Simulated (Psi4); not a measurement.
# C4H10N2 (piperazine): wB97X/6-31G(d) (spherical functions)

What is the vertical singlet–triplet gap of C4H10N2 (piperazine) at wB97X/6-31G* (spherical functions)? The job is set up through a Python script.

The results are computed with Psi4 1.11.

2 further runs of the same task are left out: 2 set aside as unsound or not needed. Runs told in other sessions of the task aren't counted.

### 1 Starting point

The species is C4H10N2 (16 atoms), meant as a singlet with charge 0. SMILES: `C1CNCCN1`. Geometry: relaxed at PBE0-D4/def2-TZVP. This is one conformer, not always the lowest.

Bond lengths: C1–C2 1.524 Å, C2–N3 1.454 Å, N3–C4 1.454 Å, C4–C5 1.524 Å, C1–N6 1.454 Å, C5–N6 1.454 Å, C1–H7 1.098 Å, C1–H8 1.094 Å, C2–H9 1.098 Å, C2–H10 1.094 Å, N3–H11 1.014 Å, C4–H12 1.094 Å, C4–H13 1.098 Å, C5–H14 1.098 Å, C5–H15 1.094 Å, N6–H16 1.014 Å. Some angles: C1–C2–N3 113.2°, C2–C1–N6 113.2°, C2–N3–C4 111.5°, N3–C4–C5 113.2°, C4–C5–N6 113.2°, C1–N6–C5 111.5°, C1–C2–H9 109.1°, C1–C2–H10 110.9°, N3–C2–H9 107.7°, N3–C2–H10 108.9°.

### 2 Energy and gradient at wB97X/6-31G(d) (spherical functions)

Input file job.py:

```python
import psi4

psi4.set_memory('2200 MB')
psi4.set_num_threads(1)
psi4.set_output_file('psi4.out', False)

m = psi4.geometry("""
0 1
C      1.420560     0.045230     0.077800
C      0.646020    -1.267270     0.052710
N     -0.645790    -1.156830    -0.606150
C     -1.420560    -0.045230    -0.077800
C     -0.646020     1.267270    -0.052710
N      0.645790     1.156830     0.606150
H      1.720620     0.305210    -0.946170
H      2.340420    -0.055380     0.662320
H      0.466610    -1.598590     1.084300
H      1.227660    -2.054550    -0.436980
H     -0.506760    -1.028140    -1.602550
H     -2.340420     0.055380    -0.662320
H     -1.720620    -0.305210     0.946170
H     -0.466600     1.598590    -1.084300
H     -1.227660     2.054550     0.436980
H      0.506760     1.028140     1.602550
symmetry c1
no_reorient
no_com
""")

psi4.set_options({
    'puream': True,
    'e_convergence': 1e-09,
    'd_convergence': 1e-08,
    'scf_type': 'pk',
    'dft_radial_points': 99,
    'dft_spherical_points': 590,
})

e, wfn = psi4.gradient("wb97x/6-31G*", molecule=m, return_wfn=True)
print('gradient / Eh bohr^-1')
print(e.np.round(6))
print(f'energy = {wfn.energy():.10f} Eh')
```

On the command line:

```bash
$ python job.py
```

psi4.out:

```text
[...]
  Running in c1 symmetry.
[...]
  Nuclear repulsion =  263.051881798466923
[...]
  Multiplicity = 1
[...]
  Nalpha       = 24
  Nbeta        = 24
[...]
    Number of basis functions: 104
[...]
   @RKS iter   1:  -267.65484632073321   -2.75695e-01   5.94042e-03 ADIIS/DIIS
[...]
   @RKS iter  10:  -267.85815741755863   -6.29825e-11   8.77829e-09 DIIS
[...]
  @RKS Final Energy:  -267.85815741755863
   => Energetics <=
    Nuclear Repulsion Energy =            263.0518817984669226
    One-Electron Energy =                -882.2446375626497002
    Two-Electron Energy =                 378.4078066158019169
    DFT Exchange-Correlation Energy =     -27.0732082691778118
    Empirical Dispersion Energy =           0.0000000000000000
    VV10 Nonlocal Energy =                  0.0000000000000000
    Total Energy =                       -267.8581574175586297
[...]
 Multipole Moments:
 ------------------------------------------------------------------------------------
     Multipole            Electronic (a.u.)      Nuclear  (a.u.)        Total (a.u.)
 ------------------------------------------------------------------------------------
 L = 1.  Multiply by 2.5417464519 to convert [e a0] to [Debye]
 Dipole X            :         -0.0000190            0.0000189           -0.0000001
 Dipole Y            :         -0.0000007           -0.0000000           -0.0000007
 Dipole Z            :          0.0000008            0.0000000            0.0000008
 Magnitude           :                                                    0.0000011
[...]
  -Total Gradient:
     Atom            X                  Y                   Z
    ------   -----------------  -----------------  -----------------
       1       -0.003024969854    -0.000362700304     0.000850130478
       2       -0.001046705393     0.002767531356    -0.001110843543
       3        0.002573446433     0.004446915884     0.000918516440
       4        0.003024930102     0.000362584876    -0.000849812396
       5        0.001045582139    -0.002767781197     0.001111826078
       6       -0.002573438158    -0.004446740567    -0.000919243867
       7       -0.000444793835    -0.000647466128     0.001541434046
       8       -0.001519134775    -0.000062413840    -0.000894291905
       9        0.000497330894     0.000616662362    -0.001538609650
      10       -0.000757567534     0.001410068917     0.000753059630
      11       -0.000666775326    -0.000884374816     0.002290454554
      12        0.001519142667     0.000062418575     0.000894293275
[...]
```

Standard output:

```text
gradient / Eh bohr^-1
[[-3.025e-03 -3.630e-04  8.500e-04]
 [-1.047e-03  2.768e-03 -1.111e-03]
 [ 2.573e-03  4.447e-03  9.190e-04]
 [ 3.025e-03  3.630e-04 -8.500e-04]
 [ 1.046e-03 -2.768e-03  1.112e-03]
 [-2.573e-03 -4.447e-03 -9.190e-04]
 [-4.450e-04 -6.470e-04  1.541e-03]
 [-1.519e-03 -6.200e-05 -8.940e-04]
 [ 4.970e-04  6.170e-04 -1.539e-03]
 [-7.580e-04  1.410e-03  7.530e-04]
 [-6.670e-04 -8.840e-04  2.290e-03]
 [ 1.519e-03  6.200e-05  8.940e-04]
 [ 4.450e-04  6.470e-04 -1.541e-03]
 [-4.960e-04 -6.160e-04  1.538e-03]
 [ 7.580e-04 -1.410e-03 -7.530e-04]
 [ 6.670e-04  8.840e-04 -2.291e-03]]
energy = -267.8581574176 Eh
```

Run time: 96 s. Hardware: 1 thread of Intel Xeon Platinum 8259CL at 2.50GHz (Skylake/Cascade Lake), shared host; peak memory 1.2 GiB.

### 3 The triplet: a single-point energy at U-wB97X/6-31G(d) (spherical functions)

Input file job.py:

```python
import psi4

psi4.set_memory('2200 MB')
psi4.set_num_threads(1)
psi4.core.set_output_file('output.dat', False)

mol = psi4.geometry("""
0 3
C      2.68446934     0.08547231     0.14702069
C      1.22080087    -2.39479323     0.09960746
N     -1.22036623    -2.18609187    -1.14545749
C     -2.68446934    -0.08547231    -0.14702069
C     -1.22080087     2.39479323    -0.09960746
N      1.22036623     2.18609187     1.14545749
H      3.25150056     0.57676331    -1.78800217
H      4.42275282    -0.10465303     1.25160341
H      0.88176511    -3.02089729     2.04903004
H      2.31994117    -3.88253681    -0.82577252
H     -0.95763761    -1.94290302    -3.02838060
H     -4.42275282     0.10465303    -1.25160341
H     -3.25150056    -0.57676331     1.78800217
H     -0.88174621     3.02089729    -2.04903004
H     -2.31994117     3.88253681     0.82577252
H      0.95763761     1.94290302     3.02838060
units bohr
symmetry c1
no_reorient
no_com
""")

psi4.set_options({
    'basis': '6-31G*',
    'reference': 'uks',
    'puream': True,
    'e_convergence': 1e-09,
    'd_convergence': 1e-08,
    'scf_type': 'pk',
    'dft_radial_points': 99,
    'dft_spherical_points': 590,
    'maxiter': 100,
})

E, wfn = psi4.energy('wb97x', return_wfn=True)
psi4.oeprop(wfn, 'DIPOLE', 'LOWDIN_CHARGES', 'QUADRUPOLE')
print('E =', round(E, 9))
```

On the command line:

```bash
$ python job.py
```

output.dat:

```text
[...]
  Running in c1 symmetry.
[...]
  Nuclear repulsion =  263.051881999705870
[...]
  Multiplicity = 3
[...]
  Nalpha       = 25
  Nbeta        = 23
[...]
    Number of basis functions: 104
[...]
   @UKS iter   1:  -267.39810542579033   -1.89541e-02   5.31946e-03 DIIS/ADIIS
[...]
   @UKS iter  17:  -267.59033762699011   -4.20641e-12   4.85301e-09 DIIS
[...]
   @S^2 Observed:                2.008509452E+00
[...]
    Orbital Energies [Eh]
    ---------------------
    Alpha Occupied:
       1A    -14.446128     2A    -14.446104     3A    -10.305821
       4A    -10.305782     5A    -10.305700     6A    -10.305670
       7A     -1.106855     8A     -1.052341     9A     -0.918632
      10A     -0.823987    11A     -0.786907    12A     -0.736151
      13A     -0.654766    14A     -0.602224    15A     -0.594498
      16A     -0.587322    17A     -0.577952    18A     -0.530335
      19A     -0.516732    20A     -0.472402    21A     -0.466705
      22A     -0.456960    23A     -0.435799    24A     -0.357806
      25A     -0.018858
    Alpha Virtual:
[...]
  @UKS Final Energy:  -267.59033762699011
   => Energetics <=
    Nuclear Repulsion Energy =            263.0518819997058699
    One-Electron Energy =                -880.5434707658994284
    Two-Electron Energy =                 376.8780828359699626
    DFT Exchange-Correlation Energy =     -26.9768316967665349
    Empirical Dispersion Energy =           0.0000000000000000
    VV10 Nonlocal Energy =                  0.0000000000000000
    Total Energy =                       -267.5903376269901059
  UHF NO Occupations:
  HONO-2 :   23  A 1.9972210
  HONO-1 :   24  A 1.0000000
[...]
 Multipole Moments:
 ------------------------------------------------------------------------------------
     Multipole            Electronic (a.u.)      Nuclear  (a.u.)        Total (a.u.)
 ------------------------------------------------------------------------------------
 L = 1.  Multiply by 2.5417464519 to convert [e a0] to [Debye]
 Dipole X            :         -0.0000167            0.0000189            0.0000022
 Dipole Y            :          0.0000052            0.0000000            0.0000052
 Dipole Z            :          0.0000366            0.0000000            0.0000366
 Magnitude           :                                                    0.0000371
 L = 2.  Multiply by 1.3450342976 to convert [e a0^2] to [Debye ang]
 Quadrupole XX       :       -228.7945975          199.6302536          -29.1643438
 Quadrupole XY       :          9.6759740          -11.7754797           -2.0995057
[...]
```

The script printed:

```text
E = -267.590337627
```

It took 2.2 min on 1 thread of Intel Xeon Platinum 8259CL at 2.50GHz (Skylake/Cascade Lake), shared host; peak memory 1.2 GiB.

### 4 Outcome

Level: wB97X/6-31G* (spherical functions).

```
                                        quantity          value
                           singlet: total energy  -267.85816 Eh
                          singlet: dipole moment         0.00 D
                            singlet: HOMO energy       -7.78 eV
                            singlet: LUMO energy        4.82 eV
                          singlet: HOMO–LUMO gap       12.60 eV
               singlet: largest force on an atom     0.268 eV/Å
                           triplet: total energy  -267.59034 Eh
                          triplet: dipole moment         0.00 D
     triplet: HOMO energy (highest over α and β)       -0.51 eV
                                   triplet: ⟨S²⟩          2.009
vertical energy of the triplet above the singlet       7.288 eV
```

What this shows: At this shape the triplet lies 7.29 eV (703 kJ/mol) above the singlet. The largest force (singlet) is 0.27 eV/Å: the shape isn't a stationary point for this species at this level.
